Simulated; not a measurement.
# HCl₂ (doublet): inputs that go wrong at distance Cl1–H2 along a hydrogen transfer = 1.380 Å

2 inputs are run for HCl₂ (doublet) as typed; the log has to tell whether the result can be used and what must change.

Computed with an electronic-structure code, Gaussian basis. Level: the settings change from run to run.

9 further runs of the same task are left out: 1 for a mislabelled method, 8 that didn't finish.

## Step 1: What is computed

The geometry derives from fragments relaxed apart (PBE0/def2-TZVP) and kept rigid, so it is no stationary point. A hydrogen atom is moved between rigid fragments.

3 atoms, charge 0, spin multiplicity 2.

Atoms are counted from 1 here; the program's logs count them from 0.

Bond lengths: Cl1–H2 1.380 Å.

Geometry (Å):

```xyz
3

Cl    0.0000    0.0000   -1.5713
H     0.0000    0.0000   -0.1913
Cl    0.0000    0.0000    1.7627
```

## Step 2: Input 1

Contents of in.yaml:

```yaml
crystal:
  periodic: [false, false, false]
  atoms:
    - {symbol: Cl, position_ang: [0.000000, 0.000000, -1.571333]}
    - {symbol: H, position_ang: [0.000000, 0.000000, -0.191333]}
    - {symbol: Cl, position_ang: [0.000000, 0.000000, 1.762667]}
basis:
  gaussian: {orbitals: "6-31G*"}
magnetization: {spin_polarized: true, initial_magnetization: 1}
hamiltonian: {pseudopotentials: {relativity: scalar}}
correlation: {method: ccsdt, electrons: outside_noble_gas}
scf: {lower_state_search: full}
nroots: 3
```

On the command line:

```
dft run in.yaml --threads 1 --pin off --events-out ev --progress --plain --max-ram 2393MiB
```

The log of the run:

```text
Error: YAML parse error: error: line 13 column 1: unknown field `nroots`, expected one of crystal, accuracy, basis, kpoints, hamiltonian, magnetization, projection, total_charge, correlation, batch, efield, external_charges, scf, relax, neb, saddle, md, ramp, phonons, dielectric, real_time, elastic, magnetic_configurations, gw, evaluate, workflow, output, checkpoint, execution
  --> <input>:13:1
   |
11 | correlation: {method: ccsdt, electrons: outside_noble_gas}
12 | scf: {lower_state_search: full}
13 | nroots: 3
   | ^ unknown field `nroots`, expected one of crystal, accuracy, basis, kpoints, hamiltonian, magnetization, projection, total_charge, correlation, batch, efield, external_charges, scf, relax, neb, saddle, md, ramp, phonons, dielectric, real_time, elastic, magnetic_configurations, gw, evaluate, workflow, output, checkpoint, execution
```

Wall time 0.03 s (1 thread of Arm Neoverse V2, shared host).

Diagnosis: The run was refused. The input holds a key that the program doesn't read here. To mend it, remove it or spell it as the reference does.

## Step 3: Input 2

Contents of in.yaml:

```yaml
crystal:
  periodic: [false, false, false]
  atoms:
    - {symbol: Cl, position_ang: [0.000000, 0.000000, -1.571333]}
    - {symbol: H, position_ang: [0.000000, 0.000000, -0.191333]}
    - {symbol: Cl, position_ang: [0.000000, 0.000000, 1.762667]}
basis:
  gaussian: {orbitals: STO-3G}
correlation: {method: sc_nevpt2, electrons: outside_noble_gas, active_space: {window: {electrons: 3, orbitals: 3}}}
magnetization: {spin_polarized: true, initial_magnetization: 1}
```

The command is unchanged.

The log of the run:

```text
Error: invalid value for `correlation.active_space`: it starts from restricted Hartree–Fock orbitals; set hamiltonian.xc: hf without magnetization.spin_polarized
```

Wall time 0.03 s (1 thread of Arm Neoverse V2, shared host).

Diagnosis: The run was refused. An active space is asked on unrestricted orbitals. Fix: drop spin_polarized: true.

## Step 4: How the runs ended

| input | level | ended | cause | time |
| --- | --- | --- | --- | --- |
| 1 | CCSDT on UHF/6-31G* | refused | the input holds a key that the program doesn't read here | 0.03 s |
| 2 | NEVPT2(3,3)/STO-3G | refused | an active space is asked on unrestricted orbitals | 0.03 s |

2 refused.
